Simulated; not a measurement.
Input (CCSD(T)/def2-QZVPP):
A basis named .json is the Basis Set Exchange file of that set.

Input:
```yaml
crystal:
  periodic: [false, false, false]
  atoms:
    - {symbol: Na, position_ang: [-0.00000000, -0.00000000, -1.70764300]}
    - {symbol: Cl, position_ang: [0.00000000, 0.00000000, 1.10494547]}
basis:
  gaussian:
    orbitals: def2-QZVPP.json
total_charge: 1
magnetization: {spin_polarized: true, initial_magnetization: 1}
correlation: {method: ccsd_t, electrons: outside_noble_gas}
```

Output:

```
Functional definition: HF
integrals: 0.36 GiB planned
767 factors; integrals over basis functions are off by at most 1.0e-3 eV
mean field: 0.38 GiB planned
mean field evaluation 1: about -16902.1226 eV, gradient 1.5e1 eV
mean field evaluation 2: about -16902.1463 eV, gradient 1.5e1 eV
mean field evaluation 4: about -16903.0658 eV, gradient 1.0e0 eV
mean field evaluation 8: about -16903.0809 eV, gradient 6.7e-5 eV
mean field evaluation 16: about -16903.0580 eV, gradient 1.0e0 eV
mean field evaluation 32: about -16901.4002 eV, gradient 1.1e1 eV
mean field evaluation 64: about -16901.4002 eV, gradient 1.1e1 eV
mean field evaluation 96: about -16901.7965 eV, gradient 1.2e1 eV
mean field evaluation 128: about -16903.0800 eV, gradient 3.1e-1 eV
mean field evaluation 160: about -16903.0809 eV, gradient 5.7e-3 eV
mean field -16903.08090718 eV, -621.1767660189 hartree, gradient 4.0e-6 eV, S^2 0.760662; 9 other end points of the search recorded, 0 dependent functions left out
determinant -16903.08090718 eV, -621.1767660189 hartree, with singles and doubles -16908.53095356 eV, -621.3770515294 hartree
determinant -16902.67174806 eV, -621.1617296986 hartree, with singles and doubles -16908.14494779 eV, -621.3628660791 hartree
determinant -16903.08090718 eV, -621.1767660189 hartree, with singles and doubles -16908.48012952 eV, -621.3751837806 hartree
determinant -16902.67174806 eV, -621.1617296986 hartree, with singles and doubles -16908.09462328 eV, -621.3610166872 hartree
10 core orbitals not correlated
reference -16903.08090718 eV, -621.1767660189 hartree; 4, 3 occupied and 114, 115 virtual orbitals, 767 factors
second order -4.78935821 eV of doubles, -0.00000000 eV of singles
coupled cluster: 0.76 GiB planned
cycle   1  -5.39922181 eV  change    5.4e-7 eV  update   1.9e-6
perturbative correction -0.19985298 eV, -0.0073444617 hartree
Total energy: -16908.67998197 eV, -621.3825282224 hartree
```
